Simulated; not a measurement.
Atom: aluminum atom, Al, charge 0, multiplicity 2.

Basis-set convergence of Hartree-Fock and MP2 correlation energies (hartree) with the program. Valence correlation only, unless marked. Open shells are spin-unrestricted. Spin-orbit coupling is left out. Non-relativistic.

| basis | functions | E(HF) | E(corr, MP2) |
|---|---|---|---|
| cc-pV(D+d)Z | 23 | -241.87361 | -0.03091 |
| cc-pV(T+d)Z | 39 | -241.87908 | -0.03587 |
| cc-pV(Q+d)Z | 64 | -241.88044 | -0.03796 |
| cc-pV(5+d)Z | 100 | -241.88075 | -0.03911 |

Extrapolating the two largest sets (X = 4 and 5) as X^-3: E(corr) = (125·(-0.03911) - 64·(-0.03796))/61 = -0.0403 Eh, an estimate of the basis-set limit. The largest set recovers 97.0 % of it, the smallest 76.7 %.
